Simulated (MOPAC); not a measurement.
# C3H5F2 (SMILES C[C](F)CF) at MNDO

What is the vertical ionisation energy of C3H5F2 at MNDO? 

The results are computed with MOPAC 23.2.5.

10 further runs of the same task are left out: 1 that didn't finish, 9 set aside as unsound or not needed.

### 1 The system as given

The species is C3H5F2 (10 atoms), meant as a doublet with charge 0. SMILES: `C[C](F)CF`. Geometry: optimised at MNDO. This is one conformer, not always the lowest.

Bond lengths: C1–C2 1.503 Å, C2–F3 1.310 Å, C2–C4 1.527 Å, C4–F5 1.349 Å, C1–H6 1.109 Å, C1–H7 1.111 Å, C1–H8 1.108 Å, C4–H9 1.124 Å, C4–H10 1.124 Å. Some angles: C1–C2–F3 118.5°, C1–C2–C4 122.5°, F3–C2–C4 118.9°, C2–C4–F5 113.7°, C2–C1–H6 111.5°, C2–C1–H7 110.4°, C2–C1–H8 111.1°, C2–C4–H9 108.4°, C2–C4–H10 108.5°, F5–C4–H9 109.5°.

### 2 The harmonic vibrations at MNDO

c3h5f2.mop

```
THERMO(200,600,200) FORCE UHF MNDO AUX(PRECISION=9) THREADS=1
job C3H5F2

C      0.225364 1    -1.289484 1     0.691224 1
C      0.461072 1    -0.033078 1    -0.100053 1
F      1.665557 1     0.199882 1    -0.560616 1
C     -0.650893 1     0.970320 1    -0.398832 1
F     -0.272529 1     1.971697 1    -1.219190 1
H      1.034449 1    -1.461873 1     1.430394 1
H      0.183763 1    -2.170052 1     0.015646 1
H     -0.733657 1    -1.237718 1     1.244306 1
H     -1.013290 1     1.399567 1     0.574707 1
H     -1.515799 1     0.418436 1    -0.856997 1
```

On the command line:

```bash
mopac c3h5f2.mop
```

c3h5f2.out:

```text
MOPAC v23.2.5
MNDO CALCULATION RESULTS
[...]
           Empirical Formula: C3 H5 F2  =    10 atoms
      MOLECULAR POINT GROUP   :   C1
[...]
 DIPOLE           X         Y         Z       TOTAL
 POINT-CHG.    -2.498    -1.589    -0.133     2.964
 HYBRID        -0.174    -0.035    -0.008     0.178
 SUM           -2.673    -1.624    -0.141     3.130
          GRADIENT NORM =   0.28100
[...]
          ZERO POINT ENERGY      50.612 KCAL/MOL
[...]
 FREQUENCY            30.13         C  4 -- F  5         +18.7% (999.0%)      0.0%
[...]
 FREQUENCY            62.10         C  1 -- H  7         +25.1% (923.0%)      1.2%
[...]
 FREQUENCY          3234.98         C  4 -- H 10         +52.1% ( 71.4%)     97.1%
[...]
 FREQUENCY          3258.48         C  1 -- H  7         +69.7% ( 85.8%)     99.3%
[...]
 FREQUENCY          3272.13         C  1 -- H  8         +52.1% ( 74.2%)     98.2%
[...]
 FREQUENCY          3342.20         C  1 -- H  8         +42.8% ( 63.4%)     97.5%
[...]
   TEMP. (K)   PARTITION FUNCTION   H.O.F.    ENTHALPY  HEAT CAPACITY ENTROPY
                                   KCAL/MOL   CAL/MOLE    CAL/K/MOL  CAL/K/MOL
 298.00  VIB.     0.5982D+02                  1965.3169    11.9096    14.7255
         ROT.     0.9600D+05                   888.2803     2.9808    25.7781
         INT.     0.5743D+07                  2853.5973    14.8904    40.5036
         TRA.     0.6797D+27                  1480.4672     4.9680    39.0157
         TOT.                      -97.536    4334.0644    19.8584    79.5194
 200.00  VIB.     0.1915D+02                   975.7219     8.3835    10.7451
         ROT.     0.5278D+05                   596.1613     2.9808    24.5895
[...]
           FORCE CONSTANT IN CARTESIAN COORDINATES (Millidynes/A)
    ATOM   CHEMICAL       X               Y               Z
   NUMBER   SYMBOL  FORCE CONSTANT  FORCE CONSTANT  FORCE CONSTANT
      1       C        9.212244        9.355823        8.513443
      2       C       11.599923       13.967448        1.768902
      3       F        3.976342       10.333672        0.123963
      4       C       12.963225        8.964666        8.468490
      5       F       11.125878        1.306952        0.956336
      6       H        1.526793        3.049510        2.946508
      7       H        1.428759        0.971080        5.043252
      8       H        1.526266        5.050113        1.012888
      9       H        1.254231        2.016461        4.228965
     10       H        1.590325        2.371881        3.557717
[...]
 * JOB ENDED NORMALLY *
[...]
```

It took 0.24 s on 1 thread of Arm Neoverse N1, shared host.

### 3 The singlet cation: a single-point energy at MNDO

job.mop

```
CHARGE=1 1SCF DISP MNDO AUX(PRECISION=6) THREADS=1
C3H5F2, MNDO

C 0.225364 1 -1.289484 1 0.691224 1
C 0.461072 1 -0.033078 1 -0.100053 1
F 1.665557 1 0.199882 1 -0.560616 1
C -0.650893 1 0.970320 1 -0.398832 1
F -0.272529 1 1.971697 1 -1.219190 1
H 1.034449 1 -1.461873 1 1.430394 1
H 0.183763 1 -2.170052 1 0.015646 1
H -0.733657 1 -1.237718 1 1.244306 1
H -1.013290 1 1.399567 1 0.574707 1
H -1.515799 1 0.418436 1 -0.856997 1
```

On the command line:

```bash
mopac job.mop
```

job.out:

```text
MOPAC v23.2.5
MNDO CALCULATION RESULTS

 *  MNDO       - The MNDO Hamiltonian to be used
 *
 *
 *
 *                 CHARGE ON SYSTEM = +1
 *
 *
 *
 *  1SCF       - DO 1 SCF AND THEN STOP
 *  THREADS=1  - MULTI-THREADING NOT USED
 *  AUX        - OUTPUT AUXILIARY INFORMATION
 *  DISP       - PRINT DISPERSION AND HYDROGEN BOND ENERGIES
CHARGE=1 1SCF DISP MNDO AUX(PRECISION=6) THREADS=1
 C3H5F2, MNDO

   ATOM   CHEMICAL          X               Y               Z
  NUMBER   SYMBOL      (ANGSTROMS)     (ANGSTROMS)     (ANGSTROMS)

     1       C          0.22536400  *  -1.28948400  *   0.69122400  *
     2       C          0.46107200  *  -0.03307800  *  -0.10005300  *
     3       F          1.66555700  *   0.19988200  *  -0.56061600  *
     4       C         -0.65089300  *   0.97032000  *  -0.39883200  *
     5       F         -0.27252900  *   1.97169700  *  -1.21919000  *
     6       H          1.03444900  *  -1.46187300  *   1.43039400  *
     7       H          0.18376300  *  -2.17005200  *   0.01564600  *
     8       H         -0.73365700  *  -1.23771800  *   1.24430600  *
     9       H         -1.01329000  *   1.39956700  *   0.57470700  *
    10       H         -1.51579900  *   0.41843600  *  -0.85699700  *

          CARTESIAN COORDINATES

    NO.       ATOM           X           Y           Z

     1         C          0.2254     -1.2895      0.6912
     2         C          0.4611     -0.0331     -0.1001
     3         F          1.6656      0.1999     -0.5606
     4         C         -0.6509      0.9703     -0.3988
     5         F         -0.2725      1.9717     -1.2192
     6         H          1.0344     -1.4619      1.4304
     7         H          0.1838     -2.1701      0.0156
     8         H         -0.7337     -1.2377      1.2443
     9         H         -1.0133      1.3996      0.5747
    10         H         -1.5158      0.4184     -0.8570

           Empirical Formula: C3 H5 F2  =    10 atoms

      MOLECULAR POINT GROUP   :   C1

      RHF CALCULATION, NO. OF DOUBLY OCCUPIED LEVELS = 15

 -------------------------------------------------------------------------------
 CHARGE=1 1SCF DISP MNDO AUX(PRECISION=6) THREADS=1
 C3H5F2, MNDO

     1SCF WAS SPECIFIED, SO BFGS WAS NOT USED
     SCF FIELD WAS ACHIEVED

                              MNDO CALCULATION

          FINAL HEAT OF FORMATION =        117.55545 KCAL/MOL =     491.85202 KJ/MOL

          TOTAL ENERGY            =     -32387.83901 KCAL/MOL = ELECTRONIC ENERGY + CORE-CORE REPULSION
          ENERGY OF ATOMS         =      32505.39446 KCAL/MOL
                              SUM =        117.55545 KCAL/MOL
          DISPERSION ENERGY       =          0.00000 KCAL/MOL
                              SUM =        117.55545 KCAL/MOL = FINAL HEAT OF FORMATION

          TOTAL ENERGY            =      -1404.46963 EV
          ELECTRONIC ENERGY       =      -3827.49895 EV
          CORE-CORE REPULSION     =       2423.02932 EV
          COSMO AREA              =        109.99 SQUARE ANGSTROMS
          COSMO VOLUME            =         94.27 CUBIC ANGSTROMS

          IONIZATION POTENTIAL    =         18.948036 EV
          HOMO LUMO ENERGIES (EV) =        -18.948 -8.763
          NO. OF FILLED LEVELS    =         15
          MOLECULAR WEIGHT        =         79.0693         POINT GROUP:  C1

          MOLECULAR DIMENSIONS (Angstroms)

            Atom       Atom       Distance
            H     6    F     5     4.52967
            H     8    F     3     2.99479
            H     9    H     7     2.49970

          SCF CALCULATIONS        =          1

          WALL-CLOCK TIME         =      0.016 SECONDS
          COMPUTATION TIME        =      0.013 SECONDS

   ATOM   CHEMICAL          X               Y               Z
  NUMBER   SYMBOL      (ANGSTROMS)     (ANGSTROMS)     (ANGSTROMS)

     1       C          0.22536400  *  -1.28948400  *   0.69122400  *
     2       C          0.46107200  *  -0.03307800  *  -0.10005300  *
     3       F          1.66555700  *   0.19988200  *  -0.56061600  *
     4       C         -0.65089300  *   0.97032000  *  -0.39883200  *
     5       F         -0.27252900  *   1.97169700  *  -1.21919000  *
     6       H          1.03444900  *  -1.46187300  *   1.43039400  *
     7       H          0.18376300  *  -2.17005200  *   0.01564600  *
     8       H         -0.73365700  *  -1.23771800  *   1.24430600  *
     9       H         -1.01329000  *   1.39956700  *   0.57470700  *
    10       H         -1.51579900  *   0.41843600  *  -0.85699700  *

                             CARTESIAN COORDINATES

   1    C        0.225364000    -1.289484000     0.691224000
   2    C        0.461072000    -0.033078000    -0.100053000
   3    F        1.665557000     0.199882000    -0.560616000
   4    C       -0.650893000     0.970320000    -0.398832000
   5    F       -0.272529000     1.971697000    -1.219190000
   6    H        1.034449000    -1.461873000     1.430394000
   7    H        0.183763000    -2.170052000     0.015646000
   8    H       -0.733657000    -1.237718000     1.244306000
   9    H       -1.013290000     1.399567000     0.574707000
  10    H       -1.515799000     0.418436000    -0.856997000

           Empirical Formula: C3 H5 F2  =    10 atoms

      MOLECULAR POINT GROUP   :   C1

                  EIGENVALUES
 -56.00559 -51.91345 -41.03042 -34.69557 -28.41427 -25.08898 -24.63237 -24.58910
 -23.01947 -22.99364 -21.62188 -20.58817 -20.43070 -19.26652 -18.94804  -8.76314
  -4.42878  -3.75031  -3.25467  -2.96149  -2.38360  -2.27120  -1.85678  -1.06903
  -0.69617

              NET ATOMIC CHARGES AND DIPOLE CONTRIBUTIONS

  ATOM NO.   TYPE          CHARGE      No. of ELECS.   s-Pop       p-Pop
    1          C          -0.070860        4.0709     1.22902     2.84184
    2          C           0.506813        3.4932     1.31615     2.17704
    3          F          -0.023973        7.0240     1.87985     5.14413
    4          C           0.188141        3.8119     1.21206     2.59980
    5          F          -0.170008        7.1700     1.89230     5.27771
    6          H           0.116250        0.8838     0.88375
    7          H           0.128903        0.8711     0.87110
    8          H           0.091315        0.9087     0.90869
    9          H           0.118016        0.8820     0.88198
   10          H           0.115405        0.8846     0.88460
 DIPOLE           X         Y         Z       TOTAL
 POINT-CHG.    -2.065    -4.138     3.192     5.619
 HYBRID         0.191    -0.102     0.029     0.219
 SUM           -1.874    -4.239     3.221     5.644

          ATOMIC ORBITAL ELECTRON POPULATIONS

     Atom    s        px        py        pz
    1  C   1.22902   1.02896   0.85725   0.95562
    2  C   1.31615   0.75893   0.87604   0.54206
    3  F   1.87985   1.47046   1.90884   1.76482
    4  C   1.21206   0.86181   0.81281   0.92518
    5  F   1.89230   1.91398   1.62174   1.74199
    6  H   0.88375
    7  H   0.87110
    8  H   0.90869
    9  H   0.88198
   10  H   0.88460

 *                    *
 * JOB ENDED NORMALLY *
 *                    *

 TOTAL JOB TIME:             0.02 SECONDS

 == MOPAC DONE ==
```

Wall time 0.04 s (1 thread of Arm Neoverse N1, shared host).

### 4 Results

At MNDO:

| quantity | value |
| --- | --- |
| run 2, MNDO: heat of formation | -97.5 kcal/mol |
| run 2, MNDO: lowest harmonic wavenumber | 30 cm⁻¹ |
| run 2, MNDO: highest harmonic wavenumber | 3342 cm⁻¹ |
| run 2, MNDO: zero-point energy | 211.8 kJ/mol |
| singlet cation: total energy | -51.61331 Eh |
| singlet cation: HOMO energy | -18.95 eV |
| singlet cation: LUMO energy | -8.76 eV |
| singlet cation: HOMO–LUMO gap | 10.19 eV |
| singlet cation: heat of formation | 117.6 kcal/mol |
| vertical ionisation energy (to the singlet cation) | 9.327 eV |

**Reading.** Removing an electron at fixed nuclei costs 9.33 eV (215 kcal/mol). Only the singlet of the ionised species was computed; a triplet could lie lower. All 24 modes (run 2, MNDO) are real, so the shape is a minimum at this level.
